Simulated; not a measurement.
Nudged elastic band run: BCl₂H₂

The input (input.yaml):

```yaml
crystal:
  periodic: [false, false, false]
  atoms:
    - { symbol: B, position_ang: [0.0, -0.000763, -0.287583] }
    - { symbol: H, position_ang: [0.0, -0.003602, 0.90438] }
    - { symbol: Cl, position_ang: [1.53601, 0.001423, -1.153448] }
    - { symbol: Cl, position_ang: [-1.53601, 0.001423, -1.153448] }
    - { symbol: H, position_ang: [0.0, 0.001519, 3.670097] }
magnetization:
  spin_polarized: true
  initial_magnetization: 1
basis:
  gaussian: { orbitals: "6-31G*" }
hamiltonian:
  xc: blyp
neb:
  order_check: false
  images: 5
  f_tol: 0.2
  max_iterations: 60
  final_atoms:
    - { symbol: B, position_ang: [0.0, 0.00049796, -0.69255709] }
    - { symbol: H, position_ang: [0.0, -0.00094352, 2.45857558] }
    - { symbol: Cl, position_ang: [1.556927, 0.00086593, -1.496948] }
    - { symbol: Cl, position_ang: [-1.556927, 0.00086593, -1.496948] }
    - { symbol: H, position_ang: [0.0, -0.00128629, 3.20787551] }
  initial_path:
    images:
      - { positions_ang: [[0.0, -0.000763, -0.287583], [0.0, -0.003602, 0.90438], [1.53601, 0.001423, -1.153448], [-1.53601, 0.001423, -1.153448], [0.0, 0.001519, 3.670097]] }
      - { positions_ang: [[0.0, -0.00046048, -0.19172212], [0.0, -0.00252838, 1.08291984], [1.56094, 0.00111003, -1.07896544], [-1.56094, 0.00111003, -1.07896544], [0.0, 0.0007688, 3.24673116]] }
      - { positions_ang: [[0.0, -0.00015795, -0.09586125], [0.0, -0.00145476, 1.26145969], [1.58587, 0.00079706, -1.00448287], [-1.58587, 0.00079706, -1.00448287], [0.0, 1.86e-05, 2.82336531]] }
      - { positions_ang: [[0.0, 0.00014457, -3.7e-07], [0.0, -0.00038114, 1.43999953], [1.6108, 0.00048409, -0.93000031], [-1.6108, 0.00048409, -0.93000031], [0.0, -0.0007316, 2.39999947]] }
      - { positions_ang: [[0.0, 0.00026237, -0.23085261], [0.0, -0.0005686, 1.77952488], [1.59284233, 0.00061137, -1.11898288], [-1.59284233, 0.00061137, -1.11898288], [0.0, -0.0009165, 2.66929148]] }
      - { positions_ang: [[0.0, 0.00038016, -0.46170485], [0.0, -0.00075606, 2.11905023], [1.57488467, 0.00073865, -1.30796544], [-1.57488467, 0.00073865, -1.30796544], [0.0, -0.00110139, 2.93858349]] }
      - { positions_ang: [[0.0, 0.00049796, -0.69255709], [0.0, -0.00094352, 2.45857558], [1.556927, 0.00086593, -1.496948], [-1.556927, 0.00086593, -1.496948], [0.0, -0.00128629, 3.20787551]] }
```

Launched with:

```bash
$ dft run input.yaml --threads 1 --pin off --max-ram 2048MiB --backend cpu --events-out ev --progress --plain --runs-dir out
```

Output, in part (warnings, iteration lines, the closing report on the highest movable image, with atoms numbered from 0):

```
NEB end point (image 0): max|allowed force component| = 2.914e-3 eV/Å (the criterion of neb.relax_end_points is 4.000e-2)
NEB end point (image 6): max|allowed force component| = 7.217e-3 eV/Å (the criterion of neb.relax_end_points is 4.000e-2)
NEB iter   1: max|band force component| = 2.484e0 eV/Å  barrier→ = 0.4281 eV  barrier← = 0.5152 eV  Δτ_max = 0.1493 Å  (258 SCF iters)
NEB iter   2: max|band force component| = 1.948e0 eV/Å  barrier→ = 0.3984 eV  barrier← = 0.4855 eV  Δτ_max = 0.1081 Å  (152 SCF iters)
NEB iter   3: max|band force component| = 8.181e-1 eV/Å  barrier→ = 0.1966 eV  barrier← = 0.2837 eV  Δτ_max = 0.0879 Å  (155 SCF iters)
NEB iter   4: max|band force component| = 6.241e-1 eV/Å  barrier→ = 0.1982 eV  barrier← = 0.2853 eV  Δτ_max = 0.0961 Å  (150 SCF iters)
NEB iter   5: max|band force component| = 6.984e-1 eV/Å  barrier→ = 0.1709 eV  barrier← = 0.2580 eV  Δτ_max = 0.0487 Å  (142 SCF iters)
NEB iter   6: max|band force component| = 5.022e-1 eV/Å  barrier→ = 0.1620 eV  barrier← = 0.2491 eV  CI = image 3  Δτ_max = 0.0968 Å  (146 SCF iters)
NEB iter   7: max|band force component| = 3.502e-1 eV/Å  barrier→ = 0.2122 eV  barrier← = 0.2993 eV  CI = image 3  Δτ_max = 0.0419 Å  (139 SCF iters)
NEB iter   8: max|band force component| = 2.818e-1 eV/Å  barrier→ = 0.2215 eV  barrier← = 0.3086 eV  CI = image 3  Δτ_max = 0.0478 Å  (136 SCF iters)
NEB iter   9: max|band force component| = 1.510e-1 eV/Å  barrier→ = 0.2231 eV  barrier← = 0.3102 eV  CI = image 3  Δτ_max = 0.0000 Å  (275 SCF iters)
Total energy: -25751.49726147 eV, -946.3500693673 hartree
Atom 0 at     0.000001    -0.062212    -0.045344 Å, force     0.000041     0.066620    -0.227476 eV/Å
Atom 1 at    -0.000002    -0.022224     1.424828 Å, force     0.000012    -0.103689     0.140031 eV/Å
Atom 2 at     1.546451     0.025886    -0.878998 Å, force    -0.010163    -0.011850     0.037564 eV/Å
Atom 3 at    -1.546448     0.025886    -0.878993 Å, force     0.010113    -0.011847     0.037530 eV/Å
Atom 4 at    -0.000002     0.032665     2.358505 Å, force    -0.000003     0.060767     0.012350 eV/Å
Dipole moment:    -0.000003    -0.002815    -0.069806 e Å
```

It converged. The threshold of 0.2 eV/Å is loose, so the images may lie well off the minimum-energy path. Another band between the same ends (5 images) ends at a top of the same energy, where a vibrational analysis finds 2 clearly imaginary modes.

Final band (atoms are numbered from 1 in the order of the input):

| image | path coordinate (Å) | energy (kJ/mol) | B1–H2 (Å) | H2–H5 (Å) |
| --- | --- | --- | --- | --- |
| 0 | 0.00 | 0.0 | 1.19 | 2.77 |
| 1 | 0.51 | 0.8 | 1.19 | 2.20 |
| 2 | 1.02 | 6.4 | 1.21 | 1.63 |
| 3 | 1.52 | 21.5 | 1.47 | 0.94 |
| 4 | 2.13 | 1.0 | 2.09 | 0.77 |
| 5 | 2.74 | -7.0 | 2.66 | 0.75 |
| 6 | 3.34 | -8.4 | 3.15 | 0.75 |

Time of the run: 47 s on 1 thread of Intel(R) Xeon(R) 6975P-C (Granite Rapids), on a shared host, peak memory 0.14 GiB.
